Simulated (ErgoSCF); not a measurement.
# One shape, several levels: CH3N (SMILES C[N])

Aim: a comparison of 6 runs (UHF/STO-3G, UHF/def2-SVP, UPBE/3-21G, UBLYP/6-31+G*, UPBE0/6-31G**, UPBE0/def2-SVP) of CH3N. 

Program for the calculation: ErgoSCF 3.8.

### Step 1. The system as given

The species is CH3N (5 atoms), meant as a triplet with charge 0. As SMILES, `C[N]`. The shape is that of a GFN2-xTB optimisation.

Bond lengths: C1–N2 1.350 Å, C1–H3 1.105 Å, C1–H4 1.105 Å, C1–H5 1.105 Å. Angles: N2–C1–H3 111.3°, N2–C1–H4 111.3°, N2–C1–H5 111.3°, H3–C1–H4 107.5°, H3–C1–H5 107.5°, H4–C1–H5 107.5°.

### Step 2. A single-point energy at UHF/STO-3G (run 1)

File molecule.xyz:

```xyz
5
CH3N
C     -0.026140    -0.009290    -0.007100
N      1.205850     0.428790     0.326800
H     -0.811210     0.665380     0.379200
H     -0.148300    -0.068860    -1.103600
H     -0.220190    -1.016020     0.404710
```

File job.ego:

```
set_nthreads(1)
molecule "molecule.xyz"
tmpdir = "."
scf.max_number_of_iterations = 120
scf.use_diagonalization = 1
basis = "STO-3G"
scf.output_mulliken_pop = 1
spin_polarization = 2
run "HF"
```

The basis set STO-3G is read from a file made from the Basis Set Exchange's data (not shown).

Launch:

```console
ergo < job.ego
```

The program printed:

```text
[...]
INSC SCF_general constructor, number of basis functions: 13
[...]
INSC Energy   1 =        -73.03689452107
[...]
INDE E_LUMO =          0.32913419599
[...]
INSC Energy  14 =        -92.83910877814  ( diff     -0.000000000002203 )
[...]
RESC CONVERGED after  14 iterations.
RESC FINAL ENERGY:        -92.83910877814
RESC FINAL <S2> =          2.01524233925
[...]
INSC SCF: dipole_moment_x [atomic units] =      -0.59209133
INSC SCF: dipole_moment_y [atomic units] =      -0.21053887
INSC SCF: dipole_moment_z [atomic units] =      -0.16046612
[...]
```

It took 0.74 s on 1 thread of Arm Neoverse V2, shared host; peak memory 0.26 GiB.

### Step 3. A single-point energy at UHF/def2-SVP (run 2)

File input.ego:

```
# CH3N
set_nthreads(1)
molecule_inline Angstrom
C       -0.026140      -0.009290      -0.007100
N        1.205850       0.428790       0.326800
H       -0.811210       0.665380       0.379200
H       -0.148300      -0.068860      -1.103600
H       -0.220190      -1.016020       0.404710
EOF
scf.use_diagonalization = 1
scf.output_mulliken_pop = 1
spin_polarization = 2
scf.max_number_of_iterations = 120
basis = "def2-SVP"
tmpdir = "."
run "HF"
```

The basis set def2-SVP is read from a file made from the Basis Set Exchange's data (not shown).

Launch:

```console
ergo input.ego
```

The program printed:

```text
[...]
INSC SCF_general constructor, number of basis functions: 43
[...]
INSC Energy   1 =        -30.04072231554
[...]
INDE E_LUMO =          0.15475246376
[...]
INSC Energy  16 =        -93.92584765870  ( diff     -0.000000000002203 )
[...]
RESC CONVERGED after  16 iterations.
RESC FINAL ENERGY:        -93.92584765870
RESC FINAL <S2> =          2.02122767409
[...]
INSC SCF: dipole_moment_x [atomic units] =      -0.75562121
INSC SCF: dipole_moment_y [atomic units] =      -0.26868648
INSC SCF: dipole_moment_z [atomic units] =      -0.20478221
[...]
```

Wall time 4.8 s (1 thread of Arm Neoverse V2, shared host); peak memory 0.26 GiB.

Run 3 isn't shown in full; the table further down has it.

### Step 4. The energy at UBLYP/6-31+G(d) (spherical functions) (run 4)

File run.inp:

```
set_nthreads(1)
molecule_inline Angstrom
C       -0.026140      -0.009290      -0.007100
N        1.205850       0.428790       0.326800
H       -0.811210       0.665380       0.379200
H       -0.148300      -0.068860      -1.103600
H       -0.220190      -1.016020       0.404710
EOF
XC.sparse_mode = 0
XC.angint = 41
scf.max_number_of_iterations = 120
charge = 0
XC.radint = 1e-11
scf.output_mulliken_pop = 1
spin_polarization = 2
basis = "6-31+G*"
tmpdir = "."
scf.use_diagonalization = 1
run "BLYP"
```

The basis set 6-31+G* is read from a file made from the Basis Set Exchange's data (not shown).

Launch:

```console
ergo run.inp
```

The program printed:

```text
[...]
INDF Weighted mixed functional:
[...]
INSC Energy   1 =        -38.75621629832
[...]
INDE E_LUMO =         -0.12363505017
[...]
INSC Energy  16 =        -94.51009353737  ( diff     -0.000000000028663 )
[...]
RESC CONVERGED after  16 iterations.
RESC FINAL ENERGY:        -94.51009353737
RESC FINAL <S2> =          2.00596478308
[...]
INSC SCF: dipole_moment_x [atomic units] =      -0.88560546
INSC SCF: dipole_moment_y [atomic units] =      -0.31491079
INSC SCF: dipole_moment_z [atomic units] =      -0.24000388
[...]
```

Run time: 3.9 s. Hardware: 1 thread of Arm Neoverse V2, shared host; peak memory 0.26 GiB.

Run 5 isn't shown in full; the table further down has it.

### Step 5. A single-point energy at UPBE0/def2-SVP (run 6)

File mol.xyz:

```xyz
5
CH3N
C     -0.026140    -0.009290    -0.007100
N      1.205850     0.428790     0.326800
H     -0.811210     0.665380     0.379200
H     -0.148300    -0.068860    -1.103600
H     -0.220190    -1.016020     0.404710
```

File input.ego:

```
# CH3N
set_nthreads("env")
molecule "mol.xyz"
XC.radint = 1e-11
scf.use_diagonalization = 1
basis = "def2-SVP"
scf.max_number_of_iterations = 120
scf.output_mulliken_pop = 1
XC.angint = 41
XC.sparse_mode = 0
tmpdir = "."
spin_polarization = 2
run "PBE0"
```

The basis set def2-SVP is read from a file made from the Basis Set Exchange's data (not shown).

Launch:

```console
ergo input.ego
```

The program printed:

```text
[...]
INDF Weighted mixed functional:
[...]
INSC Energy   1 =        -33.32445632896
[...]
INDE E_LUMO =         -0.05049715790
[...]
INSC Energy  14 =        -94.36135932755  ( diff     -0.000000000007347 )
[...]
RESC CONVERGED after  14 iterations.
RESC FINAL ENERGY:        -94.36135932755
RESC FINAL <S2> =          2.00818342433
[...]
INSC SCF: dipole_moment_x [atomic units] =      -0.79170868
INSC SCF: dipole_moment_y [atomic units] =      -0.28152224
INSC SCF: dipole_moment_z [atomic units] =      -0.21455759
[...]
```

Run time: 6.6 s. Hardware: 1 thread of Arm Neoverse V2, shared host; peak memory 0.26 GiB.

### Step 6. The series

```csv
run,level,integration grid,radint,energy (Eh),dipole moment (D),⟨S²⟩,wall time
1,UHF/STO-3G,–,–,-92.839109,1.65,2.015,0.74 s
2,UHF/def2-SVP,–,–,-93.925848,2.10,2.021,4.8 s
3,UPBE/3-21G,Turbo,1e-11,-93.892776,2.24,2.005,2 s
4,UBLYP/6-31+G* (spherical functions),Turbo,1e-11,-94.510094,2.47,2.006,3.9 s
5,UPBE0/6-31G** (spherical functions),Turbo,1e-11,-94.435911,2.20,2.008,6.6 s
6,UPBE0/def2-SVP,Turbo,1e-11,-94.361359,2.20,2.008,6.6 s
```

### Step 7. Summary of results

| quantity | value |
| --- | --- |
| run 6: total energy | -94.36136 Eh |
| run 6: dipole moment | 2.20 D |
| run 6: ⟨S²⟩ | 2.008 |

The dipole moment (its size) runs from 1.65 D (UHF/STO-3G) to 2.47 D (UBLYP/6-31+G*). The two ends differ in method and basis. Totals of different functionals can't be ranked against each other. In run 1 the basis is minimal, so the values are rough. All runs together took 25 s, the longest 6.6 s.
